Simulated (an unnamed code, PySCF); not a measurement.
Gas-phase reaction in SMILES: C1CS1 + 3 [H][H] (H2) → 2 C (CH4) + S (H2S)
Geometries: B3LYP-D3(BJ)/def2-TZVP minima from the unnamed code.

Property: energy of full hydrogenation (enthalpy at 298 K, with B3LYP-D3(BJ) rigid-rotor harmonic-oscillator terms from PySCF), in kcal/mol. Cores are frozen in the correlated levels unless marked. Spin-orbit coupling is left out. No relativistic terms. CBS(X,Y): correlation extrapolated as X^-3; Hartree-Fock from the larger set. [CCSD(T)-MP2]/basis is that difference in the basis named.

From measured enthalpies of formation at 298 K: -60.1 kcal/mol (C1CS1 19.6, G2/97 table; [H][H] (H2) 0.0, ATcT 1.112; C (CH4) -17.8, ATcT 1.112; S (H2S) -4.9, G2/97 table). It holds spin-orbit effects, which the calculations lack, and core correlation, which the frozen-core levels lack. This is an older compilation, not checked against later work.

```
level                                                                 program  energy of full hydrogenation (kcal/mol)  error against measurement
-------------------------------------------------------------  --------------  ---------------------------------------  -------------------------
HF-D4/def2-TZVPD                                                PySCF + dftd4                                    -66.7                       -6.6
PBE/def2-TZVPD                                                        unnamed                                    -57.3                        2.8
PBE-D3(BJ)/def2-TZVPD                                         unnamed + dftd3                                    -56.4                        3.7
TPSS/def2-TZVPD                                                         PySCF                                    -53.4                        6.7
B3LYP/def2-TZVPD                                                      unnamed                                    -62.6                       -2.5
PBE0/def2-SVP                                                         unnamed                                    -65.7                       -5.6
HSE06-D3(BJ)/def2-TZVPD                                       unnamed + dftd3                                    -60.5                       -0.4
wB97M-V/def2-TZVPD                                                    unnamed                                    -60.1                        0.0
CCSD(T)/STO-3G                                                        unnamed                                    -53.4                        6.7
RI-MP2/CBS(cc-pV(T+d)Z,cc-pV(Q+d)Z)+[CCSD(T)-MP2]/cc-pV(T+d)Z         unnamed                                    -59.5                        0.6
```
